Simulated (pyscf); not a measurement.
PySCF, gas phase, ωB97X-D3(BJ)/def2-SVP geometries.

Problem. Estimate by transition-state theory the rate constant of H₃Si–O–Ti(Cl)(Cl)–Cl + H₂ → Cl–TiH(Cl)–Cl + HO–SiH₃ (singlet surface; O–Ti, H–H broken, H–Ti, H–O formed) at 600 K, with ωB97M-D3(BJ)/def2-TZVP energies (ideal gas, 1 atm, RRHO with modes under 100 cm⁻¹ raised to 100, one conformer, R ln 2 for chiral ones without a mode under 150 cm⁻¹; no tunnelling).

Solution. The electronic barrier is 41.4 kcal/mol and the thermal terms add +19.4, so ΔG‡ = 60.8 kcal/mol. With k_BT/h = 1.25e+13 s⁻¹ and RT = 1.192 kcal/mol, and a volume of 8.18e-20 cm³ per molecule at 1 atm, k = 7.0e-29 cm³ molecule⁻¹ s⁻¹. Wigner's tunnelling factor for 1331i cm⁻¹ would be 1.42, likely too low at so high a frequency. A shift of 1 kcal/mol in the barrier changes k by a factor 2.3. On the product side the descent ends in an adduct with a O–Ti contact, 16.4 kcal/mol under the separated species and 14.2 kcal/mol under the saddle at ωB97X-D3(BJ)/def2-TZVP. What is counted as broken (O–Ti) persists as a longer contact in the product adduct; parting that adduct is a step of its own. At the saddle there is also a short H–Ti contact that neither side keeps. One saddle was located; it need not be the lowest between these sides.
